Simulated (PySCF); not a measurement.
# Calibrating a computed adiabatic ionisation energy

Level of theory: ωB97X-D3(BJ)/ma-def2-TZVP single points in PySCF, grid level 2; every species was optimised with PBE0-D3(BJ)/ma-def2-SVP. ωB97X-D3(BJ) is ωB97X-V with D3(BJ) in place of VV10. Zero-point energies come from unscaled PBE0-D3(BJ)/ma-def2-SVP harmonic frequencies.

```csv
molecule,computed / eV,measured / eV
"imidazole, `c1c[nH]cn1` (C3H4N2)",8.70,8.81
`CC(C)=N` (C3H7N),9.08,8.60
`CN(C)C=O` (C3H7NO),9.14,9.13
"acrylamide, `C=CC(N)=O` (C3H5NO)",9.47,9.55
"methyl acrylate, `C=CC(=O)OC` (C4H6O2)",9.89,?
"2H-azirine, `C1=NC1` (C2H3N)",10.02,10.10
"isocyanic acid, `N=C=O` (CHNO)",11.60,11.60
```

Task: Fit a straight line to the complete rows and predict the measured value of methyl acrylate, `C=CC(=O)OC` (C4H6O2).

Result: measured = -0.379 + 1.035·computed (6 points, rms 0.20 eV, correlation 0.980). At 9.89 this gives 9.86 eV; the measured value is 9.90 eV, so the fit is off by 0.04.

Measured values: NIST Chemistry WebBook, evaluated or the median of agreeing entries.

2-propanimine: the gap is larger than usual, and may come from another state, site, conformer or species, from an onset or band maximum that doesn't mark the energy named, from the functional or basis, or from an outlying measurement.

(methyl acrylate) Structures, frequencies and single points took 14 min of wall time on 1 thread of AMD EPYC 9R45 96-Core (shared host), launched as `OMP_NUM_THREADS=1 python redox_run.py task.json out`.
